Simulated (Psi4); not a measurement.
**Si2H6 (Si(SiH3)H3): levels of theory compared**

Wanted: a comparison of 3 runs (LCCD/pcseg-0, CCSD(T)/STO-3G, CCSD(T)/6-31+G*) of Si2H6 (Si(SiH3)H3). 

The calculation is run with Psi4 1.11.

1 further run of the same task is left out (set aside as unsound or not needed).

## 1. The molecule

Si2H6 has 8 atoms, charge 0, and is taken as a singlet. SMILES: `[H][Si]([H])([H])[SiH3]`. Geometry: relaxed at GFN2-xTB.

Bond lengths: Si1–Si2 2.306 Å, Si2–H3 1.466 Å, Si2–H4 1.466 Å, Si2–H5 1.466 Å, Si1–H6 1.466 Å, Si1–H7 1.465 Å, Si1–H8 1.466 Å. Some angles: Si1–Si2–H3 112.6°, Si1–Si2–H4 112.5°, Si1–Si2–H5 112.6°, Si2–Si1–H6 112.4°, Si2–Si1–H7 112.6°, Si2–Si1–H8 112.4°, H3–Si2–H4 106.2°, H3–Si2–H5 106.2°, H4–Si2–H5 106.2°, H6–Si1–H7 106.3°.

## 2. A single-point energy at LCCD/pcseg-0 (run 1)

Input file h6si2.xyz:

```xyz
8
H6Si2
Si    -0.003820     0.008720    -1.153760
Si     0.003300    -0.007010     1.151760
H      0.787910     1.093190     1.720490
H      0.570390    -1.241800     1.702990
H     -1.342970     0.113550     1.719020
H      1.349220    -0.009830    -1.716900
H     -0.663510     1.194270    -1.706010
H     -0.700510    -1.151100    -1.717600
```

Input file calc.py:

```python
import psi4

psi4.set_memory('1600 MB')
psi4.set_num_threads(1)
psi4.set_output_file('output.dat', False)

with open('h6si2.xyz') as f:
    atoms = ''.join(f.readlines()[2:])
molecule = psi4.geometry('0 1\n' + atoms + '')

psi4.set_options(dict(reference='rhf', scf_type='pk', cc_type='conv', soscf=True))

e, wfn = psi4.energy("lccd/pcseg-0", return_wfn=True)
print('E =', round(e, 9))
```

Run with:

```bash
python calc.py
```

output.dat:

```text
[...]
  Running in c1 symmetry.
[...]
  Nuclear repulsion =   91.911215534472618
[...]
  Multiplicity = 1
[...]
  Nalpha       = 17
  Nbeta        = 17
[...]
    Number of basis functions: 38
[...]
   @RHF iter   1:  -580.49168991231363   -4.50442e-01   3.04499e-03 DIIS/ADIIS
[...]
   @RHF iter   5:  -580.50707794190498   -2.64208e-10   1.98647e-09 SOSCF, nmicro=conv
[...]
  @RHF Final Energy:  -580.50707794190498
   => Energetics <=
    Nuclear Repulsion Energy =             91.9112155344726176
    One-Electron Energy =                -986.5810939660460690
    Two-Electron Energy =                 314.1628004896684843
    Total Energy =                       -580.5070779419049813
[...]
 Multipole Moments:
 ------------------------------------------------------------------------------------
     Multipole            Electronic (a.u.)      Nuclear  (a.u.)        Total (a.u.)
 ------------------------------------------------------------------------------------
 L = 1.  Multiply by 2.5417464519 to convert [e a0] to [Debye]
 Dipole X            :         -0.0025678            0.0017667           -0.0008011
 Dipole Y            :          0.0080062           -0.0057905            0.0022157
 Dipole Z            :         -0.0115369            0.0067542           -0.0047828
 Magnitude           :                                                    0.0053316
[...]
      * SCS-MP2 total energy:                 -580.663660342983
[...]
      * MP2 total energy:                     -580.653194068330
[...]
```

Standard output:

```text
E = -580.692913463
```

Wall time 1.8 s (1 thread of Intel Xeon 6975P-C (Granite Rapids), shared host); peak memory 0.2 GiB.

## 3. A single-point energy at CCSD(T)/STO-3G (run 2)

Input file run.py:

```python
import numpy as np
from ase.calculators.psi4 import Psi4
from ase import Atoms

mol = Atoms(['Si', 'Si', 'H', 'H', 'H', 'H', 'H', 'H'], positions=[
    [-0.003820, 0.008720, -1.153760],
    [0.003300, -0.007010, 1.151760],
    [0.787910, 1.093190, 1.720490],
    [0.570390, -1.241800, 1.702990],
    [-1.342970, 0.113550, 1.719020],
    [1.349220, -0.009830, -1.716900],
    [-0.663510, 1.194270, -1.706010],
    [-0.700510, -1.151100, -1.717600],
])
calc = Psi4(atoms=mol, method='ccsd(t)', basis='STO-3G', memory='1600MB', num_threads=1, charge=0, multiplicity=1, label='h6si2', reference='rhf')
calc.psi4.set_options({'puream': True, 'e_convergence': 1e-09, 'd_convergence': 1e-08, 'scf_type': 'pk', 'num_frozen_docc': 10})
mol.calc = calc

print(f'energy: {mol.get_potential_energy():.6f} eV')
```

Run with:

```bash
python run.py
```

h6si2.dat:

```text
[...]
  Running in c1 symmetry.
[...]
  Nuclear repulsion =   91.911215534472618
[...]
  Multiplicity = 1
[...]
  Nalpha       = 17
  Nbeta        = 17
[...]
    Number of basis functions: 24
[...]
   @RHF iter   1:  -574.69596816082037   -2.42882e+00   3.25158e-03 ADIIS/DIIS
[...]
   @RHF iter   7:  -574.70124622480512   -1.13687e-13   1.10003e-09 DIIS
[...]
  @RHF Final Energy:  -574.70124622480512
   => Energetics <=
    Nuclear Repulsion Energy =             91.9112155344726176
    One-Electron Energy =                -983.3131772956163559
    Two-Electron Energy =                 316.7007155363385777
    Total Energy =                       -574.7012462248051179
[...]
 Multipole Moments:
 ------------------------------------------------------------------------------------
     Multipole            Electronic (a.u.)      Nuclear  (a.u.)        Total (a.u.)
 ------------------------------------------------------------------------------------
 L = 1.  Multiply by 2.5417464519 to convert [e a0] to [Debye]
 Dipole X            :         -0.0025089            0.0017667           -0.0007421
 Dipole Y            :          0.0082163           -0.0057905            0.0024258
 Dipole Z            :         -0.0121682            0.0067542           -0.0054140
 Magnitude           :                                                    0.0059788
[...]
      * MP2 total energy                      = -574.782415578578707
[...]
      * CCSD total energy                     = -574.821004695137958
[...]
      * CCSD(T) total energy                  = -574.821791048691239
```

Standard output:

```text
energy: -15641.697651 eV
```

Wall time 1.8 s (1 thread of Intel Xeon 6975P-C (Granite Rapids), shared host); peak memory 0.19 GiB.

## 4. Energy and gradient at CCSD(T)/6-31+G(d) (density fitting, density fitting for correlation, Cartesian functions) (run 3)

h6si2.xyz is that of step 2.

Input file job.py:

```python
import psi4

psi4.set_memory(1600000000)
psi4.set_num_threads(1)
psi4.set_output_file('output.dat', False)

with open('h6si2.xyz') as f:
    atoms = ''.join(f.readlines()[2:])
mol = psi4.geometry('0 1\n' + atoms + 'symmetry c1')

psi4.set_options({
    'scf_type': 'df',
    'freeze_core': True,
    'cc_type': 'df',
    'print': 2,
    'df_scf_guess': False,
})

result, w = psi4.gradient("ccsd(t)/6-31+G*", return_wfn=True)
print('gradient / Eh bohr^-1')
print(result.np.round(6))
print(f'energy = {w.energy():.10f} Eh')
```

Run with:

```bash
python job.py
```

output.dat:

```text
[...]
  Running in c1 symmetry.
[...]
  Nuclear repulsion =   91.911215534472618
[...]
  Multiplicity = 1
[...]
  Nalpha       = 17
  Nbeta        = 17
[...]
   @DF-RHF iter   1:  -581.26693222382983   -6.47562e-01   2.71731e-03 DIIS/ADIIS
[...]
   @DF-RHF iter  11:  -581.30526296479229   -3.41061e-13   1.79743e-11 DIIS
[...]
  @DF-RHF Final Energy:  -581.30526296479229
   => Energetics <=
    Nuclear Repulsion Energy =             91.9112155344726176
    One-Electron Energy =                -988.5355379161260316
    Two-Electron Energy =                 315.3190594168611369
    Total Energy =                       -581.3052629647922913
[...]
 Multipole Moments:
 ------------------------------------------------------------------------------------
     Multipole            Electronic (a.u.)      Nuclear  (a.u.)        Total (a.u.)
 ------------------------------------------------------------------------------------
 L = 1.  Multiply by 2.5417464519 to convert [e a0] to [Debye]
 Dipole X            :         -0.0027745            0.0017667           -0.0010078
 Dipole Y            :          0.0085477           -0.0057905            0.0027572
 Dipole Z            :         -0.0124569            0.0067542           -0.0057027
 Magnitude           :                                                    0.0064139
[...]
	Warning: cc_lambda option is changed to TRUE
	For this residual convergence, default PCG convergence is:     1.00e-07
[...]
	Number of basis functions in the DF-CC basis: 268
[...]
	DF-MP2 Total Energy (a.u.)         :  -581.46588029881570
[...]
	DF-CCSD Total Energy (a.u.)        :  -581.50931092273515
[...]
	DF-CCSD(T) Total Energy (a.u.)     :  -581.51432379389587
[...]
```

On the terminal:

```text
gradient / Eh bohr^-1
[[-1.7000e-04  3.2400e-04  3.8270e-03]
 [-1.0500e-04  9.5000e-05 -4.4110e-03]
 [-6.5230e-03 -9.3450e-03 -1.0980e-03]
 [-4.8080e-03  1.0269e-02 -9.1700e-04]
 [ 1.1446e-02 -1.0040e-03 -1.1450e-03]
 [-1.1490e-02  2.4100e-04  1.2600e-03]
 [ 5.6910e-03 -1.0360e-02  1.2270e-03]
 [ 5.9590e-03  9.7810e-03  1.2570e-03]]
energy = -581.5143237939 Eh
```

It took 7.8 s on 1 thread of Intel Xeon 6975P-C (Granite Rapids), shared host; peak memory 0.63 GiB.

## 5. The series

```csv
run,level,frozen core orbitals,symmetry,energy (Eh),HOMO energy (eV),LUMO energy (eV),HOMO–LUMO gap (eV),wall time
1,LCCD/pcseg-0,0,auto,-580.692913,-11.66,3.61,15.27,1.8 s
2,CCSD(T)/STO-3G,10,c1,-574.821791,-9.20,11.02,20.22,1.8 s
3,"CCSD(T)/6-31+G* (density fitting, density fitting for correlation, Cartesian functions)",10,c1,-581.514324,-11.44,1.80,13.25,7.8 s
```

## 6. Summary of results

| quantity | value |
| --- | --- |
| run 3: total energy | -581.51432 Eh |
| run 3: HOMO energy (Hartree–Fock orbitals) | -11.44 eV |
| run 3: LUMO energy (Hartree–Fock orbitals) | 1.80 eV |
| run 3: HOMO–LUMO gap (Hartree–Fock orbitals) | 13.25 eV |
| run 3: correlation energy (10 core orbitals frozen) | -209.1 mEh |
| run 3: (T) correction | -5.01 mEh |
| run 3: largest force on an atom | 0.611 eV/Å |

In words: In run 2 the basis is minimal, so the values are rough. All runs together took 11 s, the longest 7.8 s.
